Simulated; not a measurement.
C2H3Cl, SMILES `C[C]Cl` (charge 0, multiplicity 1).

Z-matrix (Å, degrees):
```
C
H 1 1.0931
H 1 1.0980 2 110.80
H 1 1.0983 2 110.70 3 -114.37
C 1 1.4774 2 118.66 4 -122.61
Cl 5 1.7166 1 110.63 2 0.43
```
Charge 0, multiplicity 1.

Problem. Give the natural occupations of the active orbitals, the CASSCF energy and the corrected energy for frozen-core SC-NEVPT2@CASSCF(2e,2o)/cc-pVTZ // B3LYP-D3(BJ)/def2-TZVP run with an electronic-structure code.

Solution. 
```json
{
 "natural_occupations": "1.93, 0.07",
 "CASSCF energy": "-536.9366 Ha",
 "corrected_energy": "-537.4123 Ha"
}
```
